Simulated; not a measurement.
fcc Ca, treated with HSE06 (PAW).

Numerical settings: plane-wave cutoff 520 eV, 10×10×10 k mesh, Fermi–Dirac smearing of the program's default width, scalar-relativistic PAW data made under PBE.

Computed at the level's own relaxed cell.

Hill averages of the elastic tensor: K = 17.3 GPa, G = 10.8 GPa. Volume 43.686 Å³/atom, mean atomic mass 40.078 u.

Work out the density, the sound velocities of a polycrystal and the elastic Debye temperature, and Pugh's ratio at this level.

ρ = 1.66054 × 40.078/43.686 = 1.523 g/cm³. v_l = √[(K + 4G/3)/ρ] = 4.562 km/s and v_t = √(G/ρ) = 2.663 km/s. The mean follows from 3/v_m³ = 1/v_l³ + 2/v_t³: v_m = 2.954 km/s. Θ_D = (ħ/k_B) v_m (6π²/V)^(1/3) = 76.38 K Å s/km × 2.954 × 1.1067 Å⁻¹ = 250 K, counting all atoms of the cell. K/G = 1.60, to be set beside Pugh's rough bound of 1.75 between brittle and ductile metals.

Note: hybrids on metals are sensitive to the k mesh.

The program is a quantum-chemistry and plane-wave code.
